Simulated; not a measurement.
Species: C7H13 (charge 0, doublet). It need not be the lowest isomer of its formula. SMILES: C[CH]/C=C(\C)CC
Geometry from a B3LYP-D3(BJ)/def2-TZVP optimisation:
```
C
C 1 1.3901
C 2 1.3779 1 127.14
H 3 1.0845 2 119.35 1 -0.37
H 2 1.0884 3 116.59 4 179.30
C 3 1.4909 4 116.76 2 -179.99
H 6 1.0913 3 111.49 4 -179.72
H 6 1.0958 7 107.90 3 -122.87
H 6 1.0959 7 107.86 8 -114.30
C 1 1.4985 2 120.61 5 -2.93
H 10 1.0924 1 109.69 2 11.42
H 10 1.0974 11 106.71 1 -118.47
C 1 1.4989 2 121.79 5 179.94
H 13 1.0912 1 111.16 2 -162.76
H 13 1.0921 14 107.92 1 -122.89
H 13 1.0963 14 107.17 15 -114.69
C 10 1.5369 11 109.22 12 -116.94
H 17 1.0914 10 111.29 11 178.49
H 17 1.0915 18 107.83 10 -121.52
H 17 1.0918 18 107.80 19 -116.69
```
Charge 0, spin multiplicity 2.
Markedly spin-contaminated UHF reference, which strains HF, MP2 and, less, CCSD(T): C[CH]/C=C(\C)CC.

Quantity: enthalpy of formation at 298 K (from the atomisation energy, B3LYP-D3(BJ)/def2-TZVP harmonic zero-point and thermal terms from the program, and the atoms' enthalpies of formation in the G2/97 table; no spin-orbit terms, and no core term in the frozen-core levels), in kcal/mol. Valence correlation only, unless marked. Open shells are spin-unrestricted. No spin-orbit coupling. No relativistic terms. The coupled-cluster limit lacks core correlation, which all-electron functionals hold. CBS(X,Y): correlation extrapolated as X^-3; Hartree-Fock from the larger set. The bracket is a focal-point correction in the basis named.

| level | program | enthalpy of formation at 298 K (kcal/mol) | minus last row |
|---|---|---|---|
| BLYP/def2-TZVPD | unnamed code | 40.0 | 23.6 |
| revPBE-D4/def2-TZVPD | unnamed code + dftd4 | 11.0 | -5.4 |
| PBE0-D4/def2-TZVPD | unnamed code + dftd4 | -6.3 | -22.7 |
| BHLYP-D4/def2-TZVPD | unnamed code + dftd4 | 53.0 | 36.6 |
| CAM-B3LYP/def2-TZVPD | unnamed code | 11.7 | -4.7 |
| LC-wPBE-D3(BJ)/def2-TZVPD | unnamed code + dftd3 | 4.1 | -12.3 |
| RI-MP2/CBS(cc-pVTZ,cc-pVQZ)+[CCSD(T)-MP2]/cc-pVTZ | unnamed code | 16.4 | 0.0 |
